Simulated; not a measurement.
Input file:

```yaml
crystal:
  periodic: [false, false, false]
  atoms:
    - {symbol: C, position_ang: [0.000000, 0.000000, 0.000000]}
    - {symbol: H, position_ang: [0.467846, 0.962240, 0.959658]}
    - {symbol: H, position_ang: [-0.480097, -0.955893, 0.959951]}
    - {symbol: H, position_ang: [-0.464731, 0.957406, -0.965986]}
    - {symbol: H, position_ang: [0.476981, -0.963753, -0.953624]}
basis:
  gaussian: {orbitals: 6-31G}
total_charge: 1
magnetization: {spin_polarized: false, initial_magnetization: 1}
correlation: {active_space: {window: {electrons: 7, orbitals: 6}, fixed_orbitals: true}}
accuracy: high
```

```sh
$ dft run in.yaml --threads 1 --pin off --events-out ev --progress --plain --max-ram 2393MiB
```

The program prints:

```
407 factors; integrals over basis functions are off by at most 2.4e-9 eV
mean field evaluation 1: about -1076.4718 eV, gradient 1.7e1 eV
mean field evaluation 2: about -1076.4697 eV, gradient 1.7e1 eV
mean field evaluation 4: about -1077.2963 eV, gradient 1.0e0 eV
mean field evaluation 8: about -1077.3006 eV, gradient 1.5e-4 eV
mean field -1077.30063021 eV, -39.5900679395 hartree, gradient 1.7e-8 eV, S^2 0.750000; 0 other end points of the search recorded, 0 dependent functions left out
reference -1077.30063021 eV, -39.5900679395 hartree; 5, 4 occupied and 12, 13 virtual orbitals, 407 factors
state -1077.92892224 eV, -39.6131572457 hartree
Total energy: -1077.92892224 eV, -39.6131572457 hartree
```

Ran on 1 thread of Arm Neoverse V2, shared host: 0.09 s wall, 0.13 GiB peak host memory.
